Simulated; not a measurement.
Born–Oppenheimer molecular dynamics of C₂H₃O (6 atoms, charge 0, multiplicity 2). It starts at the highest image of a converged band. Of that band: The profile has 2 maxima (images 1, 4) with wells between them (image 2): this band takes more than one step, which may be the mechanism or a detour left from its start path. Neighbouring images differ by up to 2.5 eV, so the band resolves the path poorly. A vibrational analysis at the climbing image gives one clearly imaginary mode, 1129i cm⁻¹: a first-order saddle point.

All numbers below come from UKS BHLYP-D4/STO-3G.

```yaml
ensemble: NVE (velocity Verlet)
time_step: 0.5 fs
steps_asked: 200
starting_velocities_drawn_for: 300 K
seed: 4336
```

First frame:

```xyz
6
Properties=species:S:1:pos:R:3
C -0.800 -0.108 -0.698
C 0.595 0.040 0.535
O -0.511 -0.743 0.663
H -0.241 -0.810 -1.389
H 0.161 0.786 -0.485
H 0.839 0.771 1.327
```

Problem. How far do the bonds stretch over the last three quarters of this one trajectory? (Pairs bonded in most of those frames.)

Solution. 
| bond | mean (Å) | spread (Å) | shortest | longest |
| --- | --- | --- | --- | --- |
| C1–O3 | 1.379 | 0.032 | 1.30 | 1.43 |
| C1–H4 | 1.157 | 0.043 | 1.03 | 1.24 |
| C2–O3 | 1.413 | 0.053 | 1.29 | 1.50 |
| C2–H5 | 1.102 | 0.016 | 1.08 | 1.15 |
| C2–H6 | 1.097 | 0.011 | 1.08 | 1.13 |

Mean temperature of the second half: 2162 K. The conserved energy stayed within 0.69 meV per atom of its start (net change 0.66 meV per atom), so the integration is sound. The system heated up, since it started high on the potential surface and ran downhill. A run of 0.1 ps of so small a system gives no equilibrium averages. Limits of this set-up: minimal basis.

Time of the run: 3.5 min on 1 thread of Arm Neoverse V2, on a shared host, peak memory 0.087 GiB.
